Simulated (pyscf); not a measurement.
Single points on ωB97X-D3(BJ)/def2-SVP structures (PySCF, gas phase). MP2 and CC: frozen core, UHF for open shells. ΔMP2 is the change of the MP2 total energy from the triple- to the quadruple-zeta basis.

PBE/def2-TZVP puts the barrier of H₃C–CH⁺–CH₃ (SMILES C[CH+]C) + HCl (SMILES Cl) → H₃C–CH₂–CH₂–ClH⁺ (SMILES CCC[ClH+]) (1,2-hydride shift, with HCl binding through Cl to the carbon that gives up the hydrogen; singlet surface; C–H broken, C–Cl, C–H formed) at 0.18 eV and the reaction energy at -0.11 eV, from the separated reactants. What do B3LYP-D3(BJ)/def2-TZVP, ωB97M-D3(BJ)/def2-TZVP, CCSD(T)/def2-TZVPP + ΔMP2(QZVPP) give on the same structures?

B3LYP-D3(BJ): ΔE‡ = 0.20 eV, ΔE = -0.04 eV; ωB97M-D3(BJ): ΔE‡ = 0.20 eV, ΔE = -0.06 eV; CCSD(T): ΔE‡ = 0.15 eV, ΔE = -0.17 eV. PBE's barrier lies among them. Its reaction energy lies among theirs. Here PBE stays close to the other levels. On the reactant side the descent ends in a bound adduct (not fully relaxed), 0.39 eV under the separated species and 0.58 eV under the saddle at ωB97X-D3(BJ)/def2-TZVP. One saddle was located; it need not be the lowest between these sides. The CCSD(T) − MP2 part came from the unnamed code, without density fitting, on the same reference.
